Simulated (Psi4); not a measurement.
# A workflow on CH3F (fluoromethane), part 2 of 3

Psi4 1.11. The steps go on from the part before.

### 4 The doublet cation: a geometry optimisation at U-wB97X-D/def2-SVPD (density fitting) (run 3)

File job.dat:

```
memory 1600 mb

molecule {
  1 2
  C     -0.052187     0.033862     0.008023
  F      1.095026    -0.711105    -0.168749
  H     -0.923393    -0.632276    -0.058657
  H     -0.101957     0.799856    -0.778158
  H     -0.017710     0.509965     0.997675
  symmetry c1
}

set {
  basis        def2-SVPD
  reference    uks
  geom_maxiter 50
}

optimize("wb97x-d")
print_variables()
```

The run is started by

```bash
psi4 -i job.dat -o job.out -n 1
```

job.out:

```text
Psi4 1.11 release

gradient() will perform analytic gradient computation.

   => Loading Basis Set <=

    Name: DEF2-SVPD
    Role: ORBITAL
    Keyword: BASIS

   => WB97X-D: Empirical Dispersion <=

    Chai and Head-Gordon Dispersion Correction

        s6 =       1.000000

         ---------------------------------------------------------
                                   SCF
                              UKS Reference
                        1 Threads,   1525 MiB Core
         ---------------------------------------------------------

  ==> Geometry <==

    Molecular point group: c1
    Full point group: C1

    Geometry (in Angstrom), charge = 1, multiplicity = 2:

       Center              X                  Y                   Z               Mass
    ------------   -----------------  -----------------  -----------------  -----------------
         C           -0.614362882757     0.398940864102     0.094660391920    12.000000000000
         F            0.532850117243    -0.346026135898    -0.082111608080    18.998403162730
         H           -1.485568882757    -0.267197135898     0.027980391920     1.007825032230
         H           -0.664132882757     1.164934864102    -0.691520608080     1.007825032230
         H           -0.579885882757     0.875043864102     1.084312391920     1.007825032230

  Running in c1 symmetry.

  Rotational constants: A =      5.15782  B =      0.86030  C =      0.86020 [cm^-1]
  Rotational constants: A = 154627.46852  B =  25791.22756  C =  25788.17970 [MHz]
  Nuclear repulsion =   37.333975197982816

  Charge       = 1
  Multiplicity = 2
  Electrons    = 17
  Nalpha       = 9
  Nbeta        = 8

  ==> Algorithm <==

  SCF Algorithm Type is DF.
  DIIS enabled.
  MOM disabled.
  Fractional occupation disabled.
  Guess Type is SAD.
  Energy threshold   = 1.00e-08
  Density threshold  = 1.00e-08
  Integral threshold = 1.00e-12

  ==> Primary Basis <==

  Basis Set: DEF2-SVPD
    Blend: DEF2-SVPD
    Number of shells: 29
    Number of basis functions: 67
    Number of Cartesian functions: 71
    Spherical Harmonics?: true
    Max angular momentum: 2

  ==> DFT Potential <==

   => LibXC <=

    Version 7.1.2

   => Composite Functional: WB97X-D <=

    wB97X-D Hyb-GGA Exchange-Correlation Functional

    Deriv               =              1
    GGA                 =           TRUE
    Meta                =          FALSE

    Exchange Hybrid     =           TRUE
    MP2 Hybrid          =          FALSE

   => Exchange-Correlation Functionals <=

    1.0000   wB97X-D range-separated functional

   => Exact (HF) Exchange <=

    0.7780            HF,LR [omega = 0.2000]
    0.2220               HF

   => LibXC Density Thresholds  <==

    XC_HYB_GGA_XC_WB97X_D:  1.00E-14

   => Molecular Quadrature <=

    Radial Scheme          =       TREUTLER
    Pruning Scheme         =           NONE
    Nuclear Scheme         =       TREUTLER

    Blocking Scheme        =         OCTREE
    BS radius alpha        =              1
    Pruning alpha          =              1
    Radial Points          =             75
    Spherical Points       =            302
    Total Points           =         109911
    Total Blocks           =            879
    Max Points             =            256
    Max Functions          =             67
    Weights Tolerance      =       1.00E-15

   => Loading Basis Set <=

    Name: (DEF2-SVPD AUX)
    Role: JKFIT
    Keyword: DF_BASIS_SCF

  ==> Integral Setup <==

  DFHelper Memory: AOs need 0.022 GiB; user supplied 0.909 GiB.
  SCF_SUBTYPE=INCORE selected. In-core MEM_DF algorithm will be used.
  Using in-core AOs.

  ==> MemDFJK: Density-Fitted J/K Matrices <==

    J tasked:                   Yes
    K tasked:                   Yes
    wK tasked:                  Yes
    Omega:                2.000E-01
    Memory [MiB]:               931
    Algorithm:                 Core
    Schwarz Cutoff:           1E-12
    Mask sparsity (%):       0.0000
    Fitting Condition:        1E-10

   => Auxiliary Basis Set <=

  Basis Set: (DEF2-SVPD AUX)
    Blend: DEF2-UNIVERSAL-JKFIT
    Number of shells: 68
    Number of basis functions: 206
    Number of Cartesian functions: 242
    Spherical Harmonics?: true
    Max angular momentum: 4

  Cached 100.0% of DFT collocation blocks in 0.208 [GiB].

  Minimum eigenvalue in the overlap matrix is 6.8086470678E-04.
  Reciprocal condition number of the overlap matrix is 9.2442681859E-05.
    Using symmetric orthogonalization.

  ==> Pre-Iterations <==

  SCF Guess: Superposition of Atomic Densities via on-the-fly atomic UHF (no occupation information).

   -------------------------
    Irrep   Nso     Nmo
   -------------------------
     A         67      67
   -------------------------
    Total      67      67
   -------------------------

  ==> Iterations <==

                           Total Energy        Delta E     RMS |[F,P]|

[... 1 line left out ...]
   @DF-UKS iter   1:  -139.09639464092075    3.95033e-02   3.17809e-03 ADIIS/DIIS
[... 7 lines left out ...]
   @DF-UKS iter   9:  -139.12237384190743   -1.00710e-07   1.25946e-06 DIIS
[... 7 lines left out ...]
   @DF-UKS iter  17:  -139.12237036225386    7.88461e-07   4.09981e-06 DIIS
[... 7 lines left out ...]
  Energy and wave function converged.
[... 57 lines left out ...]
    Nuclear Repulsion Energy =             37.3339751979828165
[... 30 lines left out ...]
 Dipole Y            :         -1.3136351            1.9883539            0.6747188
[... 253 lines left out ...]
                           Total Energy        Delta E     RMS |[F,P]|
[... 8 lines left out ...]
   @DF-UKS iter   7:  -139.13403849625661   -1.51071e-07   9.52820e-07 DIIS
[... 7 lines left out ...]
  Energy and wave function converged.
[... 25 lines left out ...]
    Nuclear Repulsion Energy =             37.8917551531213945
[... 30 lines left out ...]
 Dipole Y            :         -1.2177773            1.8960972            0.6783199
[... 190 lines left out ...]
                           Total Energy        Delta E     RMS |[F,P]|
[... 8 lines left out ...]
   @DF-UKS iter   7:  -139.14235541756435   -2.57340e-07   8.58491e-07 DIIS
[... 15 lines left out ...]
   @Spin Contamination Metric:   3.628558178E-03
[... 17 lines left out ...]
    One-Electron Energy =                -262.4897993973449957
[... 30 lines left out ...]
 Dipole Z            :         -0.1776245            0.6028268            0.4252023
[... 191 lines left out ...]
   @DF-UKS iter   0:  -139.14221530202516   -1.39142e+02   1.38908e-03
[... 7 lines left out ...]
   @DF-UKS iter   8:  -139.14583194513665   -2.82049e-09   2.09439e-07 DIIS
[... 15 lines left out ...]
   @S^2 Observed:                7.530811816E-01
[... 17 lines left out ...]
    DFT Exchange-Correlation Energy =     -11.5605015277504179
[... 119 lines left out ...]
	                                 ==> Convergence Check <==
[... 114 lines left out ...]
   @DF-UKS iter   2:  -139.14657305924899   -6.84207e-05   3.00526e-04 ADIIS/DIIS
[... 7 lines left out ...]
   @DF-UKS iter  10:  -139.14674283898407   -6.53415e-11   2.93337e-08 DIIS
[... 15 lines left out ...]
   @S   Observed:                5.000000000E-01
[... 17 lines left out ...]
    VV10 Nonlocal Energy =                  0.0000000000000000
[... 124 lines left out ...]
	   Step    Total Energy     Delta E     Max Force     RMS Force      Max Disp      RMS Disp
[... 97 lines left out ...]
   @DF-UKS iter   4:  -139.14680508318602   -3.16631e-06   1.28488e-05 DIIS
[... 15 lines left out ...]
   @Spin Contamination Metric:   2.895751101E-03
[... 17 lines left out ...]
    One-Electron Energy =                -261.6683993011034772
[... 30 lines left out ...]
 Dipole Z            :         -0.2225335            0.7267184            0.5041849
[... 191 lines left out ...]
   @DF-UKS iter   0:  -139.17040759098825   -1.39170e+02   1.35878e-03
[... 7 lines left out ...]
   @DF-UKS iter   8:  -139.14696661174534   -1.26488e-09   1.12085e-07 DIIS
[... 15 lines left out ...]
   @S   Expected:                5.000000000E-01
[... 17 lines left out ...]
    Empirical Dispersion Energy =          -0.0004317672340202
[... 120 lines left out ...]
	Measures of convergence in internal coordinates in au.
[... 101 lines left out ...]
   @DF-UKS iter   3:  -139.14718881974142   -3.47257e-06   1.70461e-05 DIIS
[... 15 lines left out ...]
   @Spin Contamination Metric:   2.643498263E-03
[... 17 lines left out ...]
    One-Electron Energy =                -262.2069274584800951
[... 30 lines left out ...]
 Dipole Z            :         -0.2269796            0.7195933            0.4926137
[... 191 lines left out ...]
   @DF-UKS iter   0:  -139.13695126236200   -1.39137e+02   3.44989e-04
[... 7 lines left out ...]
   @DF-UKS iter   8:  -139.14729872445378   -2.72081e-10   6.06027e-08 DIIS
[... 15 lines left out ...]
   @S   Observed:                5.000000000E-01
[... 17 lines left out ...]
    VV10 Nonlocal Energy =                  0.0000000000000000
[... 124 lines left out ...]
	   Step    Total Energy     Delta E     Max Force     RMS Force      Max Disp      RMS Disp
[... 97 lines left out ...]
   @DF-UKS iter   4:  -139.14730172399703   -5.14461e-09   7.04343e-07 DIIS
[... 15 lines left out ...]
   @Spin Contamination Metric:   2.763077267E-03
[... 49 lines left out ...]
    One-Electron Energy =                -262.1896595387513003
[... 30 lines left out ...]
 Dipole Z            :         -0.2216974            0.7095234            0.4878260
[... 25 lines left out ...]
  Nuclear repulsion =   38.654469615722618

   => Molecular Quadrature <=

    Radial Scheme          =       TREUTLER
    Pruning Scheme         =           NONE
    Nuclear Scheme         =       TREUTLER

    Blocking Scheme        =         OCTREE
    BS radius alpha        =              1
    Pruning alpha          =              1
    Radial Points          =             75
    Spherical Points       =            302
    Total Points           =         109906
    Total Blocks           =            876
    Max Points             =            256
    Max Functions          =             67
    Weights Tolerance      =       1.00E-15

  -Total Gradient:
     Atom            X                  Y                   Z
    ------   -----------------  -----------------  -----------------
       1        0.000021277057    -0.000209044738    -0.000127566285
       2       -0.000011452103     0.000050440766     0.000023691100
       3        0.000034897213    -0.000024573883     0.000051591984
       4        0.000096975516     0.000000197522     0.000039112661
       5        0.000023091435     0.000010392670     0.000059391952

	total time  =          1 seconds =       0.02 minutes

    			-----------------------------------------

    			 OPTKING 3.0: for geometry optimizations

    			        with contributions from

    			-----------------------------------------

	                            ===> Fragment 1 <==

	 Z (Atomic Numbers)          Masses                          Geom
	       6.000000            12.000000         -1.01347611  0.76949937  0.03470254
	       9.000000            18.998403          0.93138099 -0.65158282 -0.09283476
	       1.000000             1.007825         -2.81318797 -0.41708645  0.58335982
	       1.000000             1.007825         -1.20954891  2.25527333 -1.39887644
	       1.000000             1.007825         -1.46734133  1.28243477  2.15233763

	 - Coordinate -           - BOHR/RAD -       - ANG/DEG -
	 R(1,2)           =         2.412096           1.276426
	 R(1,3)           =         2.224404           1.177104
	 R(1,4)           =         2.073914           1.097468
[... 18 lines of this table left out ...]
	 O(5,1,3,4)       =        -1.073671         -61.516821

	        --- Internal Coordinate Step in ANG or DEG, aJ/ANG or AJ/DEG ---
	-------------------------------------------------------------------------------
	           Coordinate      Previous         Force          Change          New
	           ----------      --------        ------          ------        ------
	               R(1,2)       1.27643        0.00072        0.00007       1.27650
	               R(1,3)       1.17710       -0.00003       -0.00003       1.17708
	               R(1,4)       1.09747        0.00001        0.00000       1.09747
[... 18 lines of this table left out ...]
	           O(5,1,3,4)     -61.51682        0.00000        0.00478     -61.51204
	-------------------------------------------------------------------------------

	                                 ==> Convergence Check <==

	Measures of convergence in internal coordinates in au.

	Criteria marked as inactive (o), active & met (*), and active & unmet ( ).

	----------------------------------------------------------------------------------------------
	   Step    Total Energy     Delta E     Max Force     RMS Force      Max Disp      RMS Disp
	----------------------------------------------------------------------------------------------
	  Convergence Criteria     1.00e-06 *    3.00e-04 *             o    1.20e-03 *             o
	----------------------------------------------------------------------------------------------
	    10    -139.14730173   -3.00e-06      8.76e-05 *    2.70e-05 o    5.31e-04 *    2.48e-04 o  ~
	----------------------------------------------------------------------------------------------

Next Geometry in Ang
	Fragment 1 (Ang)

	    C  -0.5362763068   0.4072822596   0.0184565418
	    F   0.4928601837  -0.3448932477  -0.0490384790
	    H  -1.4886504367  -0.2206954503   0.3085183435
	    H  -0.6402328538   1.1934128880  -0.7402476085
	    H  -0.7763677298   0.6786541620   1.1389641737

    Final optimized geometry and variables:
    Molecular point group: c1
    Full point group: C1

    Geometry (in Angstrom), charge = 1, multiplicity = 2:

    C           -0.536308462461     0.407201531451     0.018363793274
    F            0.492865596116    -0.344802778394    -0.049126038367
    H           -1.488674965695    -0.220712646371     0.308700724794
    H           -0.640065717174     1.193439251281    -0.740253532030
    H           -0.776483594052     0.678635253478     1.138968023758

  Variable Map:
  ----------------------------------------------------------------------------
  "CURRENT ENERGY"                       =>    -139.147301727934
  "CURRENT REFERENCE ENERGY"             =>    -139.147301727934
  "DD SOLVATION ENERGY"                  =>       0.000000000000
  "DFT FUNCTIONAL TOTAL ENERGY"          =>    -139.146868313916
  "DFT TOTAL ENERGY"                     =>    -139.147301727934
  "DFT VV10 ENERGY"                      =>       0.000000000000
  "DFT XC ENERGY"                        =>     -11.566425761128
  "DISPERSION CORRECTION ENERGY"         =>      -0.000433414018
  "GRID ELECTRONS ALPHA"                 =>       9.000000240656
  "GRID ELECTRONS BETA"                  =>       8.000000071764
  "GRID ELECTRONS TOTAL"                 =>      17.000000312420
  "NUCLEAR REPULSION ENERGY"             =>      38.654469615723
  "ONE-ELECTRON ENERGY"                  =>    -262.189659538751
  "OPTIMIZATION ITERATIONS"              =>      10.000000000000
  "PCM POLARIZATION ENERGY"              =>       0.000000000000
  "PE ENERGY"                            =>       0.000000000000
  "SCF ITERATION ENERGY"                 =>    -139.147301727934
  "SCF ITERATIONS"                       =>      10.000000000000
  "SCF TOTAL ENERGY"                     =>    -139.147301727934
  "TWO-ELECTRON ENERGY"                  =>      95.954747370240
  "WB97X-D DISPERSION CORRECTION ENERGY" =>      -0.000433414018
  "XC GRID RADIAL POINTS"                =>      75.000000000000
  "XC GRID SPHERICAL POINTS"             =>     302.000000000000
  "XC GRID TOTAL POINTS"                 =>  109906.000000000000

  Array Variable Map:
  ----------------------------------------------------------------------------
  "-D GRADIENT"                          =>      -0.000001592037 ... -0.000212151500 5 by 3
  "CURRENT DIPOLE"                       =>      -1.518322826908 ... 0.487826004955 1 by 3
  "CURRENT GRADIENT"                     =>       0.000021277057 ... 0.000059391952 5 by 3
  "DFT TOTAL GRADIENT"                   =>       0.000021277057 ... 0.000059391952 5 by 3
  "SCF DIPOLE"                           =>      -1.518322826908 ... 0.487826004955 1 by 3
  "SCF TOTAL ENERGIES"                   =>    -139.149631148652 ... -139.147301727934 1 by 11
  "SCF TOTAL GRADIENT"                   =>       0.000021277057 ... 0.000059391952 5 by 3

    Psi4 run time: 0:01:19.00

[set-up sections that repeat, and orbital energies of the middle runs, are left out above]
```

Standard output:

```text
Optimizer: Optimization complete!
```

It took 80 s on 1 thread of AMD EPYC 7R43 (Zen 3), shared host; peak memory 0.47 GiB.

Step by step:

```
step  energy from the first frame kept (eV)  largest force (eV/Å)
   0                                 0.0000                4.7796
   1                                -0.3175                2.9260
   2                                -0.5438                1.2372
   3                                -0.6384                0.5878
   4                                -0.6632                0.9250
   5                                -0.6649                0.9305
   6                                -0.6693                0.4245
   7                                -0.6754                0.2264
   8                                -0.6783                0.0362
   9                                -0.6784                0.0126
```

After the run. Bond lengths: C1–F2 1.276 Å, C1–H3 1.177 Å, C1–H4 1.097 Å, C1–H5 1.178 Å. Angles: F2–C1–H3 110.6°, F2–C1–H4 117.5°, F2–C1–H5 110.5°, H3–C1–H4 118.4°, H3–C1–H5 73.9°, H4–C1–H5 118.2°.

### 5 The doublet anion: the energy at U-wB97X-D/def2-SVPD (density fitting) (run 4)

File ch3f.dat:

```
memory 1600 MB

molecule geom {
  -1 2
  C     -0.052187     0.033862     0.008023
  F      1.095026    -0.711105    -0.168749
  H     -0.923393    -0.632276    -0.058657
  H     -0.101957     0.799856    -0.778158
  H     -0.017710     0.509965     0.997675
  symmetry c1
}

set {
  reference uks
}

energy_value, wavefunction = energy("wb97x-d/def2-SVPD", return_wfn=True)
```

The run is started by

```bash
psi4 -i ch3f.dat -o ch3f.out -n 1
```

ch3f.out, cut to the lines that bear on the results:

```text
[...]
  Running in c1 symmetry.
[...]
  Nuclear repulsion =   37.333975197982816
[...]
  Multiplicity = 2
[...]
  Nalpha       = 10
  Nbeta        = 9
[...]
    Number of basis functions: 67
[...]
   @DF-UKS iter   1:  -139.22872759584379   -9.28296e-02   9.41386e-03 ADIIS/DIIS
[...]
   @DF-UKS iter  12:  -139.51872146529172   -5.24252e-08   6.64577e-07 DIIS
[...]
   @S^2 Observed:                7.505321840E-01
[...]
  @DF-UKS Final Energy:  -139.51872146529172
   => Energetics <=
    Nuclear Repulsion Energy =             37.3339751979828165
    One-Electron Energy =                -269.4884607517308268
    Two-Electron Energy =                 104.4573942242363671
    DFT Exchange-Correlation Energy =     -11.8212166620063357
    Empirical Dispersion Energy =          -0.0004134737737449
    VV10 Nonlocal Energy =                  0.0000000000000000
    Total Energy =                       -139.5187214652917191
[...]
```

Run time: 8.1 s. Hardware: 1 thread of AMD EPYC 7R43 (Zen 3), shared host; peak memory 0.43 GiB.

(Continued in part 3 of 3.)
